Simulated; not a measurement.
Pulling on the Li1–Cl2 bond in LiCl (multiplicity 1 held). Energies count from the point at 2.017 Å.


Restricted levels (R-, RO-) in cc, def2 and unpolarised 6-31G sets keep to the state of the molecule at rest. Unrestricted levels (U-) break spin symmetry where that is lower. Full CI gives the lowest state of the spin. Levels need not reach the same state.

Frozen-core correlation.

Programs: an electronic-structure code.

The comparison value is 90.47 kcal/mol (FCI/6-31G). Full CI is exact for the correlated electrons in its own basis alone.

Question: Order these levels by the size of their error in the energy at R = 8.067 Å, against full CI in the same basis, smallest first: U-MP2/6-31G, R-HF/6-31G, U-HF/6-31G, R-MP2/6-31G. Give each level's value less the comparison value.

Answer: U-MP2/6-31G (-0.83 kcal/mol), U-HF/6-31G (-13.27 kcal/mol), R-HF/6-31G (17.03 kcal/mol), R-MP2/6-31G (18.22 kcal/mol)

Doubts at one or more of the structures used: a spin-contaminated determinant (U-MP2/6-31G, U-HF/6-31G); a restricted determinant that unrestricted orbitals would lower (R-HF/6-31G, R-MP2/6-31G).
